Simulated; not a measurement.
A structure relaxed at PBE0-D4/def2-TZVP, charge 0, multiplicity 1:

```xyz
11

N    -0.664    0.301   -1.075
C     0.193   -0.184   -0.024
N    -0.187    0.506    1.182
O     1.519   -0.002   -0.430
O     0.124   -1.557    0.225
H    -0.550   -0.293   -1.887
H    -1.632    0.260   -0.781
H     0.513    0.329    1.892
H    -0.227    1.504    1.014
H     1.534    0.820   -0.929
H    -0.624   -1.684    0.815
```

(1) Give its formula and SMILES.

(2) Point group (tolerance 0.08 Å, 0.16 Å for H)?

(3) Summarise the bond lengths by kind.

Answers

(1) CH6N2O2, `NC(N)(O)O`.

(2) C2.

(3) 2 × C–N 1.440 Å; 4 × H–N 1.012 to 1.013 Å; 2 × C–O 1.398 Å; 2 × H–O 0.962 Å.

Program: an electronic-structure code.

Wall times of runs on this molecule (11 atoms): PBE0-D4/def2-TZVP relaxation, 15 s; PBE0-D4/def2-TZVP vibrational analysis, 99 s. They ran on 4 threads of Arm Neoverse V2. The hosts were shared, and the program was a development build.
